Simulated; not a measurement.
One change: `C[C@@H](F)[C@@H](C)F` becomes `CC(F)C(F)F`.

PBE0-D4/def2-TZVP geometries, multiplicity 1. Each molecule was computed in one conformer, which needn't be the lowest.

```csv
property,`C[C@@H](F)[C@@H](C)F`
size of the dipole moment (PBE/def2-TZVPP) / D,2.30
LUMO energy (PBE0/def2-TZVPP) / eV,1.02
HOMO energy (B3LYP/def2-TZVPP) / eV,-8.87
HOMO–LUMO gap (ωB97M-V/def2-TZVPP) / eV,13.94
HOMO–LUMO gap (PBE/def2-TZVPP) / eV,7.60
zero-point energy (PBE0-D4/def2-TZVP) / kJ/mol,307.3
```

Question: Give the same properties after the change, and the shifts. (Estimate.)

Answer: Computed: 
| property | `CC(F)C(F)F` | shift |
| --- | --- | --- |
| size of the dipole moment (PBE/def2-TZVPP) / D | 1.36 | -0.94 |
| LUMO energy (PBE0/def2-TZVPP) / eV | 1.37 | 0.35 |
| HOMO energy (B3LYP/def2-TZVPP) / eV | -9.27 | -0.40 |
| HOMO–LUMO gap (ωB97M-V/def2-TZVPP) / eV | 14.68 | 0.74 |
| HOMO–LUMO gap (PBE/def2-TZVPP) / eV | 8.26 | 0.66 |
| zero-point energy (PBE0-D4/def2-TZVP) / kJ/mol | 214.4 | -92.9 |

With PBE0 the HOMO falls by 0.39 eV and the LUMO rises by 0.35 eV, so the gap widens by about 0.74 eV. PBE moves the HOMO by -0.31 eV and ωB97M-V by -0.41 eV. The zero-point energy changes by -92.9 kJ/mol with -9 modes. Dipoles are sizes alone; their direction can turn.

B3LYP here is the variant with VWN-RPA as its local correlation; programs differ in this.

Positive LUMOs are unbound, so they and the gaps depend on the basis.

Wall-clock times of runs on species here (11 to 14 atoms): PBE0-D4/def2-TZVPP single point (2 runs), 3.3 to 3.4 s each; B97M-V/def2-TZVPP single point (2 runs), 9 to 12 s each; PBE0-D4/def2-TZVP relaxation (2 runs), 22 to 23 s each; PBE0-D4/def2-TZVP vibrational analysis (2 runs), 3.2 to 4 min each. They ran on 4 threads of AMD EPYC 7R32 or Arm Neoverse V1. The hosts were shared with other jobs. The program was a development build.
